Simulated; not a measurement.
## Chalcopyrite CdSnP2: smallest direct gap on the k points sampled by level of theory

No measured value is used here.

```
level (code)                   value (eV)  cell (Å³/atom)
-----------------------------  ----------  --------------
LDA+SOC                     0.21           25.06
PBE+SOC                     0.42           25.06
RPBE                        0.23           27.02
PBE-D3(BJ)                  0.42           25.22
PBEsol-D3(BJ)         (withheld)           24.32
r²SCAN-D4                   0.84           25.24
r²SCAN+rVV10          (withheld)           25.22
B3LYP (VWN-RPA form)        1.36           25.06
PBE0                  (withheld)           25.06
```

Question: What belongs in the gaps?

Answer: 
- PBEsol-D3(BJ), value (eV): 0.49
- r²SCAN+rVV10, value (eV): 0.81
- PBE0, value (eV): 1.76

Computed values are for a static lattice. Spin–orbit coupling is included only where a level's name says +SOC; with heavier elements it mostly lowers gaps and can invert bands.  RPBE, PBE-D3(BJ), PBEsol-D3(BJ), r²SCAN-D4, r²SCAN+rVV10: the relaxation could not lower the start's symmetry, so the cell can be a saddle point above a distorted one. Values are at the level's own equilibrium cell; LDA+SOC at a fixed cell, not relaxed at this level and not confirmed as the measured one; PBE+SOC at a fixed cell, not relaxed at this level and not confirmed as the measured one; B3LYP (VWN-RPA form) at a fixed cell, not relaxed at this level and not confirmed as the measured one; PBE0 at a fixed cell, not relaxed at this level and not confirmed as the measured one. Cutoffs and k meshes differ between the levels. The program's density-functional and Hartree–Fock values are scalar-relativistic unless marked +SOC, with PAW data made under PBE.
